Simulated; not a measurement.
in.yaml

```yaml
crystal:
  periodic: [false, false, false]
  atoms:
    - {symbol: F, position_ang: [0.000000, -1.257606, 0.000000]}
    - {symbol: Ga, position_ang: [0.000000, 0.171339, 1.432973]}
    - {symbol: Ga, position_ang: [0.000000, 0.171339, -1.432973]}
basis:
  gaussian: {orbitals: cc-pVDZ}
correlation: {method: fic_mrcisd_q, electrons: outside_noble_gas, active_space: {window: {electrons: 3, orbitals: 3}}}
scf: {omitted_lower_state_checks: [cluster_reference]}
magnetization: {spin_polarized: true, initial_magnetization: 1}
```

```sh
$ dft run in.yaml --threads 1 --pin off --events-out ev --progress --plain --max-ram 2393MiB
```

Question: What does the program do with this input?

Answer: Refused. The input was made wrong on purpose (active space on unrestricted orbitals), so the run isn't a sound calculation of what was asked.
```
Error: invalid value for `correlation.active_space`: it starts from restricted Hartree–Fock orbitals; set hamiltonian.xc: hf without magnetization.spin_polarized
```

Timing: the run behind this (3 atoms in its input) lasted 0.03 s of wall time on one thread of Arm Neoverse V2. The host was shared, and the program was a development build.
